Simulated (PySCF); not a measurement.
Gas-phase reaction: 2 H2S + 3 C3H4 (allene) → CS2 + 2 C4H8 (1-butene)

Energies from PySCF, thermal terms from the rigid-rotor harmonic-oscillator model, ideal gas at 1 bar. Table values come from the NASA 1993 polynomials. † marks an energy on the PBE0/def2-TZVP geometry and frequencies. MP2 freezes the core. All species are closed-shell singlets. MP2 isn't extrapolated to the basis-set limit.

Levels: a) ωB97M-V/def2-TZVP†; b) HF/def2-TZVP†; c) MP2/def2-TZVPP†.

Task: Order the levels by the distance of their ΔH°(298 K) from the table for this reaction, closest first.

Result: a (+19 kJ), c (-53 kJ), b (+82 kJ)

The table gives -416 kJ. The order holds for this reaction alone, and for the 1993 entries, some of which have been revised since.
